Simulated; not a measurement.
A run for the program: R-CCSD(T)/aug-cc-pVQZ on NH3 (SMILES N).

Input:
```yaml
crystal:
  periodic: [false, false, false]
  atoms:
    - {symbol: N, position_ang: [-0.59425037, 0.29204150, 2.55530290]}
    - {symbol: H, position_ang: [-1.58757803, 0.10579508, 2.46808189]}
    - {symbol: H, position_ang: [-0.25005719, -0.19355090, 3.37672084]}
    - {symbol: H, position_ang: [-0.46835167, 1.28839341, 2.69822457]}
basis:
  gaussian:
    orbitals: aug-cc-pVQZ
magnetization: {spin_polarized: false}
correlation: {method: ccsd_t, electrons: outside_noble_gas}
scf: {lower_state_search: off}
```

It printed:

```
WARN dft: RAYON_NUM_THREADS=2 ignored (pool sized by the plan → 2); use --threads N
Functional definition: HF
these checks for a lower state are left out or cut short: stability, starts, cluster_reference, orbital_swaps, neighbouring_geometries, increment
integrals: 1.07 GiB planned
1275 factors; integrals over basis functions are off by at most 1.1e-3 eV
mean field: 0.54 GiB planned
mean field evaluation 1: about -1527.9115 eV, gradient 3.2e1 eV
mean field evaluation 2: about -1527.9114 eV, gradient 3.2e1 eV
mean field evaluation 4: about -1529.9148 eV, gradient 1.6e0 eV
mean field evaluation 8: about -1529.9268 eV, gradient 7.4e-4 eV
mean field -1529.92681467 eV, -56.2237734173 hartree, gradient 9.3e-7 eV, S^2 0.000000; 0 other end points of the search recorded, 0 dependent functions left out
1 core orbitals not correlated
reference -1529.92681467 eV, -56.2237734173 hartree; 4, 4 occupied and 213, 213 virtual orbitals, 1275 factors
second order -6.90678156 eV of doubles, -0.00000000 eV of singles
coupled cluster: 2.19 GiB planned
cycle   1  -6.98717051 eV  change   -8.0e-2 eV  update   4.3e-2
cycle   2  -7.12700418 eV  change   -1.4e-1 eV  update   1.2e-2
cycle   3  -7.15260716 eV  change   -2.6e-2 eV  update   5.1e-3
cycle   4  -7.15129382 eV  change    1.3e-3 eV  update   1.1e-3
cycle   5  -7.15140416 eV  change   -1.1e-4 eV  update   5.0e-4
cycle   6  -7.15144734 eV  change   -4.3e-5 eV  update   1.3e-4
cycle   7  -7.15138782 eV  change    6.0e-5 eV  update   4.9e-5
cycle   8  -7.15137963 eV  change    8.2e-6 eV  update   2.0e-5
cycle   9  -7.15138079 eV  change   -1.2e-6 eV  update   7.3e-6
perturbative correction -0.24384953 eV, -0.0089613048 hartree
Total energy: -1537.32204498 eV, -56.4955431188 hartree
Checks for a lower state left out: stability, starts, cluster_reference, orbital_swaps, neighbouring_geometries, increment
```

The run converged.

Cost: about 40 core-seconds (a rough figure).
